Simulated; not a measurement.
From input file to script: C3H5O, SMILES [CH2]C1CO1.

```yaml
crystal:
  periodic: [false, false, false]
  atoms:
    - { symbol: C, position_ang: [-0.0197, 1.234, -0.4255] }
    - { symbol: C, position_ang: [0.4233, 0.1276, 0.3008] }
    - { symbol: C, position_ang: [-0.2997, -1.1932, 0.1068] }
    - { symbol: O, position_ang: [-0.2599, -0.4639, 1.3531] }
    - { symbol: H, position_ang: [-0.7296, 1.9791, 0.0287] }
    - { symbol: H, position_ang: [0.2313, 1.4582, -1.4664] }
    - { symbol: H, position_ang: [1.5325, 0.1158, 0.4247] }
    - { symbol: H, position_ang: [0.3777, -2.0745, 0.091] }
    - { symbol: H, position_ang: [-1.1674, -1.2294, -0.4302] }
basis:
  gaussian:
    orbitals: def2-SVP
magnetization:
  spin_polarized: true
  initial_magnetization: 1.0
correlation:
  method: ccsd
output:
  forces: true
```

Script `energy_c3h5o.py`:
```python
# -*- coding: utf-8 -*-
import json
import logging
import sys

import dft as az
from ase import Atoms
import numpy as np

logging.basicConfig(stream=sys.stdout, format="[%(levelname)s] %(message)s")
log = logging.getLogger("run")
log.setLevel(logging.INFO)

params = {
    "basis_set": "def2-SVP",
    "method": "CCSD",
}

atoms = Atoms(["C", "C", "C", "O", "H", "H", "H", "H", "H"], positions=[
    [-0.0197, 1.234, -0.4255],
    [0.4233, 0.1276, 0.3008],
    [-0.2997, -1.1932, 0.1068],
    [-0.2599, -0.4639, 1.3531],
    [-0.7296, 1.9791, 0.0287],
    [0.2313, 1.4582, -1.4664],
    [1.5325, 0.1158, 0.4247],
    [0.3777, -2.0745, 0.091],
    [-1.1674, -1.2294, -0.4302],
])
geometry = az.Crystal.molecule_from_ase(atoms)

base = geometry.calculation()
base = base.basis(gaussian=params["basis_set"])
base = base.correlation(params["method"])
base = base.spin("collinear", total=1)
base = base.forces()
trace = []
result = base.session().plan().execute(on_event=trace.append)
report = result.report
for event in trace:
    if event["event"] == "mean_field_evaluation" and event["data"]["evaluation"] <= 25:
        log.info("pass {evaluation:3d}  E = {energy_ev:.6f} eV  gradient {gradient_ev:.1e}".format(**event["data"]))

log.info("reference energy %16.6f eV" % report["reference_energy_ev"])
log.info("total energy     %16.6f eV" % report["free_energy_ev"])
print("occupied orbitals outside the frozen core (up, down):", report["n_occupied"], " frozen:", report["n_frozen"], " virtual:", report["n_virtual"])

print("correlation energy", round(report["free_energy_ev"] - report["reference_energy_ev"], 5), "eV")
cluster = report["correlation"].get("coupled_cluster")
if cluster:
    print("cycles", cluster["cycles"], " T1 diagnostic", round(cluster["t1_diagnostic"], 4), " largest double", round(cluster["largest_double"], 4))

symbols = [site.symbol for site in geometry.cartesian_sites]
forces = np.array(report["forces_ev_ang"])
print("largest force", round(float(np.linalg.norm(forces, axis=1).max()), 4), "eV/A, rms", round(float(np.sqrt((forces ** 2).mean())), 4))

charges = report["charge_distribution"]
dipole = np.array(charges["dipole_moment_e_ang"]) * 4.803205
log.info("dipole (D): {:.3f} {:.3f} {:.3f}, length {:.3f}".format(*dipole, np.linalg.norm(dipole)))
log.info("atom  Mulliken   Lowdin")
for symbol, m, l in zip(symbols, charges["mulliken_charges_e"], charges["lowdin_charges_e"]):
    log.info(f"{symbol:4s} {m:9.3f} {l:8.3f}")
with open("c3h5o.json", "w") as handle:
    json.dump({k: report[k] for k in ("free_energy_ev", "reference_energy_ev", "n_occupied", "n_virtual")}, handle, indent=1)
```

```console
$ python energy_c3h5o.py
[INFO] pass   1  E = -5197.921383 eV  gradient 1.9e+01
[INFO] pass   2  E = -5197.927562 eV  gradient 1.9e+01
[INFO] pass   3  E = -5199.953228 eV  gradient 8.9e+00
[INFO] pass   4  E = -5200.302451 eV  gradient 3.4e+00
[INFO] pass   5  E = -5200.386621 eV  gradient 9.7e-01
[INFO] pass   6  E = -5200.398425 eV  gradient 4.8e-01
[INFO] pass   7  E = -5200.402474 eV  gradient 1.8e-01
[INFO] pass   8  E = -5200.402215 eV  gradient 1.8e-01
[INFO] pass   9  E = -5200.402934 eV  gradient 6.8e-04
[INFO] pass  10  E = -5200.402935 eV  gradient 6.9e-04
[INFO] pass  11  E = -5200.402935 eV  gradient 2.6e-06
[INFO] pass  12  E = -5200.402935 eV  gradient 2.6e-06
[INFO] pass  13  E = -5197.921506 eV  gradient 1.9e+01
[INFO] pass  14  E = -5199.946898 eV  gradient 8.9e+00
[INFO] pass  15  E = -5200.296005 eV  gradient 3.4e+00
[INFO] pass  16  E = -5200.380146 eV  gradient 9.7e-01
[INFO] pass  17  E = -5200.391896 eV  gradient 4.8e-01
[INFO] pass  18  E = -5200.395938 eV  gradient 1.8e-01
[INFO] pass  19  E = -5200.402207 eV  gradient 1.8e-01
[INFO] pass  20  E = -5200.396648 eV  gradient 4.3e-02
[INFO] pass  21  E = -5200.402935 eV  gradient 2.6e-06
[INFO] reference energy     -5200.402935 eV
[INFO] total energy         -5217.014323 eV
occupied orbitals outside the frozen core (up, down): [12, 11]  frozen: 4  virtual: [65, 66]
correlation energy -16.61139 eV
cycles 13  T1 diagnostic 0.0121  largest double 0.0176
largest force 5.4771 eV/A, rms 1.7311
[INFO] dipole (D): 0.424 -0.129 -1.923, length 1.974
[INFO] atom  Mulliken   Lowdin
[INFO] C       -0.116    0.018
[INFO] C        0.070   -0.109
[INFO] C        0.159    0.084
[INFO] O       -0.376    0.018
[INFO] H        0.067    0.013
[INFO] H        0.063    0.004
[INFO] H        0.050    0.007
[INFO] H        0.051   -0.001
[INFO] H        0.033   -0.034
```

What to keep in mind:
- Total energies depend on the basis set; only differences at equal settings carry meaning.
- The geometry is a force-field or estimated start, not a minimum of this method, and the basis set is short of its limit.
- The run takes the species as open-shell (spin multiplicity 2), which needn't be its ground state.
- The Löwdin charges here are taken after orthogonalising the functions within each atom; they differ from plain Löwdin charges, and their signs can be unphysical.
- Inner cores stay frozen, so this is valence correlation.
- Early passes use coarser integrals and grids, so their energies can't be compared with the last.
- It ran for 50 s on 1 thread of Arm Neoverse V1 (shared host), peak memory 0.74 GiB.

(Lines on the test bed's own set-up are left out of the output.)
